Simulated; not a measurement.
Molecule: CHO, net charge 0, doublet state. It need not be the lowest isomer of its formula. SMILES: [CH-]=[O+]
Coordinates optimised at B3LYP-D3(BJ)/def2-TZVP:
```
C
O 1 1.1718
H 1 1.1249 2 124.43
```
Charge 0, spin multiplicity 2.

Atomisation energy built up term by term with the program (kcal/mol; UHF references for open shells; valence terms freeze the core; atomic spin-orbit terms are left out). CBS marks a two-point X^-3 extrapolation of the correlation energy; Hartree-Fock from the larger set.

```
term                                            basis  kcal/mol
-----------------------  ----------------------------  --------
Hartree-Fock                              aug-cc-pVQZ    182.86
CCSD correlation         CBS(aug-cc-pVTZ,aug-cc-pVQZ)     87.08
(T)                      CBS(aug-cc-pVTZ,aug-cc-pVQZ)      8.19
CCSDT - CCSD(T)                               cc-pVDZ      0.16
(Q)                                           cc-pVDZ      0.63
core correlation                            cc-pwCVTZ      1.18
scalar relativity (X2C)    cc-pVTZ-DK against cc-pVTZ     -0.27
sum: De                                                   279.8
```

(T) makes 2.9 % of the CCSD(T) atomisation energy; under 5 % is typical of single-reference molecules.
